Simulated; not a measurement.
Input file:

```yaml
crystal:
  periodic: [false, false, false]
  atoms:
    - {symbol: C, position_ang: [-0.011769, 0.000000, 0.594637]}
    - {symbol: C, position_ang: [-0.025439, 0.000000, -0.833034]}
    - {symbol: H, position_ang: [1.109363, -0.000004, 0.611143]}
    - {symbol: H, position_ang: [-0.332990, 0.912927, 1.114803]}
    - {symbol: H, position_ang: [-0.332996, -0.912924, 1.114803]}
basis:
  gaussian: {orbitals: cc-pVDZ}
magnetization: {spin_polarized: false, initial_magnetization: 3}
correlation: {method: sc_nevpt2, electrons: valence, active_space: {window: {electrons: 5, orbitals: 4}, states: [{multiplicity: 4, weights: [1, 0.5]}]}}
scf: {lower_state_search: light}
frozen_core: true
```

```sh
$ dft run in.yaml --threads 1 --pin off --events-out ev --progress --plain --max-ram 2393MiB
```

(1) One thing in this input was set wrong on purpose, beside settings that are merely unusual. What is the gravest fault, and what does the program do?

Answers

(1) Unknown input key. How the run ends: refused.
```
Error: YAML parse error: error: line 14 column 1: unknown field `frozen_core`, expected one of crystal, accuracy, basis, kpoints, hamiltonian, magnetization, projection, total_charge, correlation, batch, efield, external_charges, scf, relax, neb, saddle, md, ramp, phonons, dielectric, real_time, elastic, magnetic_configurations, gw, evaluate, workflow, output, checkpoint, execution
  --> <input>:14:1
   |
12 | correlation: {method: sc_nevpt2, electrons: valence, active_space…
13 | scf: {lower_state_search: light}
14 | frozen_core: true
   | ^ unknown field `frozen_core`, expected one of crystal, accuracy, basis, kpoints, hamiltonian, magnetization, projection, total_charge, correlation, batch, efield, external_charges, scf, relax, neb, saddle, md, ramp, phonons, dielectric, real_time, elastic, magnetic_configurations, gw, evaluate, workflow, output, checkpoint, execution
```

Cost: the run behind this (5 atoms in its input) lasted 0.03 s of wall time on one thread of AMD EPYC 9B45. The host was shared with other jobs. The program was a development build.
